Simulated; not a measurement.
**Reading a saddle point**

A first-order saddle point of C2H3ClF2, closed shell, PBE0-D4/def2-TZVP, with one imaginary mode of 1560i cm⁻¹:

```csv
atom,x (Å),y (Å),z (Å)
Cl1,-1.3921,-1.7623,0.2962
C2,-0.2201,0.3356,-0.6818
F3,0.1991,-0.1831,-1.7811
H4,-1.1967,0.8062,-0.7154
C5,0.6075,0.2951,0.4507
F6,0.2944,1.1767,1.4255
H7,1.6749,0.1394,0.3093
H8,0.0330,-0.8076,0.6968
```

Basis: def2-TZVPP and def2-QZVPP; cores frozen in the correlated methods. Extrapolation: Hartree–Fock as exp(−7.88 √X), correlation as X^−2.97.

(1) Which contacts change along the imaginary mode, and what lies on either side? (A judgement: the text doesn't fix the answer.)

(2) Which side is lower, and how far does the saddle lie above each? (To be estimated.)

The T1 diagnostic stays at or below 0.022.

## Answers

(1) By the calculation: The step is C₂H₃ClF₂ (FCC(F)Cl) → C₂H₂F₂ (FC=CF) + HCl, with the molecules in contact on both sides. Shortening one way: Cl1–H8; lengthening the same way: Cl1–C2, C5–H8.
| pair | one side (Å) | saddle (Å) | other side (Å) |
| --- | --- | --- | --- |
| Cl1–H8 | 2.86 | 1.76 | 1.29 |
| Cl1–C2 | 1.77 | 2.59 | 3.70 |
| C5–H8 | 1.09 | 1.27 | 2.45 |

(2) The calculation gives: The side with Cl1–C2, C5–H8 short is lower by 92.3 kJ/mol; the saddle lies 289.0 kJ/mol above it and 196.7 kJ/mol above the other (CCSD(T) at an estimated basis limit (MP2 extrapolated from triple and quadruple zeta, plus CCSD(T) − MP2 in triple zeta); electronic energies).

For scale, one of the runs: CCSD(T)/def2-TZVPP, 208 basis functions (an equivalent command: `dft run in.yaml --threads 4`). Time: 86 s of wall clock on 4 CPU threads; the host was shared. Peak host memory: 3 GiB.
